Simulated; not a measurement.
Input (RI-MP2/aug-cc-pVTZ):
A basis named .json is the Basis Set Exchange file of that set.

Input:
```yaml
crystal:
  periodic: [false, false, false]
  atoms:
    - {symbol: C, position_ang: [1.22893590, -0.26528729, -0.08447538]}
    - {symbol: C, position_ang: [-0.06793587, 0.15138831, 0.51035141]}
    - {symbol: N, position_ang: [-1.18685885, 0.17356122, -0.32737126]}
    - {symbol: H, position_ang: [1.58451835, 0.43047252, -0.86144879]}
    - {symbol: H, position_ang: [2.00333855, -0.32675537, 0.68054974]}
    - {symbol: H, position_ang: [1.15411148, -1.25146100, -0.55780425]}
    - {symbol: H, position_ang: [-0.08027742, 0.88914559, 1.30293866]}
    - {symbol: H, position_ang: [-2.06767242, 0.33444452, 0.13855511]}
    - {symbol: H, position_ang: [-1.25200667, -0.60738096, -0.96644782]}
basis:
  gaussian:
    orbitals: aug-cc-pVTZ
    fitting: {mean_field: def2-universal-jkfit, correlation: aug-cc-pVTZ-RIFIT.json}
magnetization: {spin_polarized: true, initial_magnetization: 1}
correlation: {method: mp2, electrons: outside_noble_gas}
```

End of the output:

```
integrals: 0.29 GiB planned
335 factors; integrals over basis functions are off by at most 9.4e-1 eV
mean field: 0.71 GiB planned
mean field evaluation 1: about -3634.2603 eV, gradient 2.6e1 eV
mean field evaluation 2: about -3637.0715 eV, gradient 1.2e1 eV
mean field evaluation 4: about -3637.7623 eV, gradient 8.8e-1 eV
mean field evaluation 8: about -3637.7781 eV, gradient 2.0e-6 eV
mean field -3637.77807135 eV, -133.6858783476 hartree, gradient 2.0e-6 eV, S^2 0.762966; 0 other end points of the search recorded, 0 dependent functions left out
3 core orbitals not correlated
594 factors; their error is unknown
reference -3637.77807135 eV, -133.6858783476 hartree; 10, 9 occupied and 263, 264 virtual orbitals, 594 factors
second order -15.02832583 eV of doubles, -0.00000000 eV of singles
Total energy: -3652.80639718 eV, -134.2381591354 hartree
```

It need not be the lowest isomer of its formula.
